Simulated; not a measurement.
We consider rock-salt SrS, described by PBE (PAW).

A relaxed, unreconstructed slab of the (110) face has 16 atoms, two equal faces of 25.944 Å² each and an energy of -35602.2729 eV. A bulk cell of 4 atoms with the same orientation and in-plane k mesh has -8901.2296 eV. Energies are extrapolated to zero smearing.

Run with plane-wave cutoff 500 eV, 6×6×1 k mesh (along the axes of the cell as run), gaussian smearing 0.02 eV, scalar-relativistic PAW data made under PBE.

Worked out: γ = (E_slab − N E_bulk per atom)/2A = [-35602.2729 − 16 × (-8901.2296/4)]/(2 × 25.944) = 0.0510 eV/Å². With 16.022 J/m² per eV/Å² this is 0.82 J/m², or 1.32 eV per surface cell and face.

The program is a quantum-chemistry and plane-wave code.
